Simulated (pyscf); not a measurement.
Thermochemistry of product channels of `[Cl][C]([Cl])[Cl]` [doublet] + `[SiH4]` on the doublet surface, in kcal/mol, from ωB97M-D3(BJ)/def2-TZVP energies (ideal gas, 1 atm, RRHO with modes under 100 cm⁻¹ raised to 100, one conformer, R ln 2 for chiral ones without a mode under 150 cm⁻¹). Structures and frequencies: ωB97X-D3(BJ)/def2-SVP in PySCF.

```json
[
 {"products": "`[SiH2][C]([Cl])([Cl])[Cl]` [doublet] + `[H][H]`", "ΔE": "…", "ΔH(298 K)": "+5.7", "ΔG(600 K)": "+8.1", "ΔG(1200 K)": "…"},
 {"products": "`[SiH3][C]([Cl])([Cl])[Cl]` + `[H]` [doublet]", "ΔE": "+17.0", "ΔH(298 K)": "+15.0", "ΔG(600 K)": "+21.6", "ΔG(1200 K)": "+25.6"},
 {"products": "`[Cl][CH]([Cl])[Cl]` + `[SiH3]` [doublet]", "ΔE": "-2.1", "ΔH(298 K)": "-0.3", "ΔG(600 K)": "-1.1", "ΔG(1200 K)": "-1.6"},
 {"products": "`[Cl]` [doublet] + `[SiH3][CH]([Cl])[Cl]`", "ΔE": "-9.2", "ΔH(298 K)": "-5.8", "ΔG(600 K)": "-2.8", "ΔG(1200 K)": "…"},
 {"products": "`[SiH3][Cl]` + `[Cl][CH][Cl]` [doublet]", "ΔE": "-38.4", "ΔH(298 K)": "-36.5", "ΔG(600 K)": "-40.2", "ΔG(1200 K)": "-43.6"}
]
```

Problem. Fill in the missing entries.

Solution. 
- `[SiH2][C]([Cl])([Cl])[Cl]` [doublet] + `[H][H]`, ΔE: +7.2
- `[SiH2][C]([Cl])([Cl])[Cl]` [doublet] + `[H][H]`, ΔG(1200 K): +8.2
- `[Cl]` [doublet] + `[SiH3][CH]([Cl])[Cl]`, ΔG(1200 K): -0.7

These are energies of the channels, which say nothing of barriers. •H₂Si–C(Cl)(Cl)–Cl lies 117.7 kcal/mol over its isomer •H₂C–Si(Cl)(Cl)–Cl (electronic energy, ωB97M-D3(BJ)/def2-TZVP). H₃Si–C(Cl)(Cl)–Cl lies 129.2 kcal/mol over its isomer H₃C–Si(Cl)(Cl)–Cl (electronic energy, ωB97M-D3(BJ)/def2-TZVP). Left out: orbital degeneracy and the spin-orbit lowering of Cl.
